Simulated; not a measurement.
in.yaml

```yaml
crystal:
  periodic: [false, false, false]
  atoms:
    - {symbol: Se, position_ang: [0.000000, 0.000000, 0.000000]}
    - {symbol: Li, position_ang: [0.000000, 0.000000, 2.568200]}
basis:
  gaussian: {orbitals: pcseg-2}
total_charge: 1
correlation: {method: sc_nevpt2, electrons: outside_noble_gas, active_space: {window: {electrons: 2, orbitals: 2}, states: [{multiplicity: 1, weights: [1, 1]}], root: 5}}
```

```sh
$ dft run in.yaml --threads 1 --pin off --events-out ev --progress --plain --max-ram 2393MiB
```

**Question.** One thing in this input was set wrong on purpose, beside settings that are merely unusual. What is the gravest fault, and what does the program do?

**Answer.** Root beyond the states. How the run ends: refused.
```
Error: the active space averages no state 5, counted from zero
```

Cost: the calculation behind this (2 atoms in its input) lasted 0.03 s of wall time on one thread of Arm Neoverse V2. The host was shared with other jobs. The program was a development build.
